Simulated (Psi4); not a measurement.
# BHO2 (oxoborinic acid) at BLYP/def2-TZVPP

What is the vertical ionisation energy of BHO2 (oxoborinic acid) at BLYP/def2-TZVPP? 

Program for the calculation: Psi4 1.11.

## Step 1: The structure to begin with

BHO2: 4 atoms, total charge 0, spin state singlet. SMILES: `O=BO`. The shape is that of a PBE0-D4/def2-TZVP optimisation.

Bond lengths: O1–B2 1.210 Å, B2–O3 1.322 Å, O3–H4 0.960 Å. Angles: O1–B2–O3 177.5°, B2–O3–H4 117.0°.

## Step 2: The energy at BLYP/def2-TZVPP

Contents of job.inp:

```
memory 1600 mb

molecule {
  0 1
  O     -1.555100     0.523500     0.428500
  B     -0.423900     0.132000     0.248600
  O      0.816700    -0.302000     0.108600
  H      1.162300    -0.353500    -0.785700
  symmetry c1
  no_reorient
  no_com
}

set basis def2-TZVPP
set puream true
set e_convergence 1e-09
set d_convergence 1e-08
set scf_type pk
set dft_radial_points 99
set dft_spherical_points 590

result, w = energy('blyp', return_wfn=True)
oeprop(w, 'QUADRUPOLE', 'WIBERG_LOWDIN_INDICES', 'MAYER_INDICES')
```

Started as:

```bash
$ psi4 -n 1 job.inp job.out
```

job.out:

```text
[...]
  Running in c1 symmetry.
[...]
  Nuclear repulsion =   54.005576575383920
[...]
  Multiplicity = 1
[...]
  Nalpha       = 11
  Nbeta        = 11
[...]
    Number of basis functions: 107
[...]
   @RKS iter   1:  -175.60459657579042   -1.73848e-01   1.05463e-02 ADIIS/DIIS
[...]
   @RKS iter  12:  -176.04087995910430   -2.30216e-12   9.40797e-10 DIIS
[...]
    Orbital Energies [Eh]
    ---------------------
    Doubly Occupied:
       1A    -18.846774     2A    -18.757482     3A     -6.582500
       4A     -0.994911     5A     -0.881796     6A     -0.563334
       7A     -0.404894     8A     -0.376199     9A     -0.349277
      10A     -0.293846    11A     -0.281804
[...]
  @RKS Final Energy:  -176.04087995910430
   => Energetics <=
    Nuclear Repulsion Energy =             54.0055765753839196
    One-Electron Energy =                -347.8569079521950584
    Two-Electron Energy =                 139.4576112465324229
    DFT Exchange-Correlation Energy =     -21.6471598288255933
    Empirical Dispersion Energy =           0.0000000000000000
    VV10 Nonlocal Energy =                  0.0000000000000000
    Total Energy =                       -176.0408799591043021
[...]
 Multipole Moments:
 ------------------------------------------------------------------------------------
     Multipole            Electronic (a.u.)      Nuclear  (a.u.)        Total (a.u.)
 ------------------------------------------------------------------------------------
 L = 1.  Multiply by 2.5417464519 to convert [e a0] to [Debye]
 Dipole X            :         14.1712707          -12.9718360            1.1994347
 Dipole Y            :         -4.2962354            3.9277958           -0.3684397
 Dipole Z            :         -9.7499170            8.9839470           -0.7659700
 Magnitude           :                                                    1.4700685
 L = 2.  Multiply by 1.3450342976 to convert [e a0^2] to [Debye ang]
 Quadrupole XX       :       -111.7096349           96.1761913          -15.5334436
 Quadrupole XY       :         34.0565562          -32.7700659            1.2864904
[...]
```

Run time: 7.5 s. Hardware: 1 thread of AMD EPYC 9B45 (Zen 5), shared host; peak memory 0.58 GiB.

## Step 3: The doublet cation at the same level

Contents of input.dat:

```
memory 1.6 GB

molecule geom {
  1 2
  O     -1.555100     0.523500     0.428500
  B     -0.423900     0.132000     0.248600
  O      0.816700    -0.302000     0.108600
  H      1.162300    -0.353500    -0.785700
  units angstrom
  symmetry c1
  no_reorient
  no_com
}

set {
  basis                def2-TZVPP
  reference            uks
  puream               true
  e_convergence        1e-09
  d_convergence        1e-08
  scf_type             pk
  dft_radial_points    99
  dft_spherical_points 590
  maxiter              100
}

result, w = energy("blyp", return_wfn=True)
oeprop(w, "MULLIKEN_CHARGES", "LOWDIN_CHARGES", "DIPOLE")
```

Started as:

```bash
$ psi4 input.dat output.dat -n 1
```

output.dat (excerpt; [...] marks lines left out):

```text
[...]
  Running in c1 symmetry.
[...]
  Nuclear repulsion =   54.005576575383920
[...]
  Multiplicity = 2
[...]
  Nalpha       = 11
  Nbeta        = 10
[...]
    Number of basis functions: 107
[...]
   @UKS iter   1:  -175.42435639101677    6.39217e-03   6.69684e-03 DIIS/ADIIS
[...]
   @UKS iter  14:  -175.59915382247718   -2.67164e-12   1.72666e-09 DIIS
[...]
   @S^2 Observed:                7.563070877E-01
[...]
  @UKS Final Energy:  -175.59915382247718
   => Energetics <=
    Nuclear Repulsion Energy =             54.0055765753839196
    One-Electron Energy =                -340.2406831714006330
    Two-Electron Energy =                 131.9329342566469165
    DFT Exchange-Correlation Energy =     -21.2969814831074018
    Empirical Dispersion Energy =           0.0000000000000000
    VV10 Nonlocal Energy =                  0.0000000000000000
    Total Energy =                       -175.5991538224771773
[...]
 Multipole Moments:
 ------------------------------------------------------------------------------------
     Multipole            Electronic (a.u.)      Nuclear  (a.u.)        Total (a.u.)
 ------------------------------------------------------------------------------------
 L = 1.  Multiply by 2.5417464519 to convert [e a0] to [Debye]
 Dipole X            :         13.1737939          -12.9718360            0.2019579
 Dipole Y            :         -3.9739074            3.9277958           -0.0461117
 Dipole Z            :         -9.3092730            8.9839470           -0.3253260
 Magnitude           :                                                    0.3856816
[...]
  Mulliken Charges: (a.u.)
   Center  Symbol    Alpha    Beta     Spin     Total
       1     O     4.23080  3.53341  0.69739  0.23579
       2     B     2.29460  2.31768 -0.02308  0.38772
       3     O     4.12233  3.79304  0.32929  0.08463
       4     H     0.35227  0.35587 -0.00360  0.29186
   Total alpha = 11.00000, Total beta = 10.00000, Total charge =  1.00000
  Lowdin Charges: (a.u.)
   Center  Symbol    Alpha    Beta     Spin     Total
       1     O     4.00933  3.38887  0.62046  0.60181
       2     B     2.70974  2.62340  0.08634 -0.33314
[...]
```

Wall time 13 s (1 thread of AMD EPYC 9B45 (Zen 5), shared host); peak memory 0.58 GiB.

## Step 4: What came out

At BLYP/def2-TZVPP:

| quantity | value |
| --- | --- |
| singlet BHO2: total energy | -176.04088 Eh |
| singlet BHO2: dipole moment | 3.74 D |
| singlet BHO2: HOMO energy | -7.67 eV |
| singlet BHO2: LUMO energy | -1.40 eV |
| singlet BHO2: HOMO–LUMO gap | 6.27 eV |
| doublet cation: total energy | -175.59915 Eh |
| doublet cation: HOMO energy (highest over α and β) | -17.23 eV |
| doublet cation: LUMO energy (lowest over α and β) | -16.36 eV |
| doublet cation: ⟨S²⟩ | 0.756 |
| vertical ionisation energy (to the doublet cation) | 12.020 eV |

**Reading.** The vertical ionisation energy comes to 12.02 eV (277 kcal/mol). −ε(HOMO) before ionisation, 7.67 eV, is 4.35 eV below this ionisation energy. Mulliken charges (doublet cation) run from +0.08 on O3 to +0.39 on B2; they depend strongly on the basis.
